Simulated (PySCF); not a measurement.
Computed shifts of a molecule C4H4N2, HF/pcSseg-1 in PySCF, GIAO, gas phase, atoms alike by connectivity averaged where their shifts nearly agree, in ppm (number of nuclei): ¹³C: 153.9 (4). ¹⁵N: 403.5 (2). ¹H: 9.04 (4). References: ¹³C against TMS (σ = 192.6 ppm); ¹⁵N against NH3 (σ = 267.3 ppm); ¹H against TMS (σ = 31.99 ppm), references at their B3LYP-D3(BJ)/def2-TZVP geometries, non-relativistic. Coordinates come from a PBE0-D3(BJ)/def2-SVP optimisation. Other conformers were not sampled.

Which structure fits?
A. c1cncnc1
B. N#CC1=NCC1
C. c1cnccn1
D. C=C1N=CC=N1

C, c1cnccn1
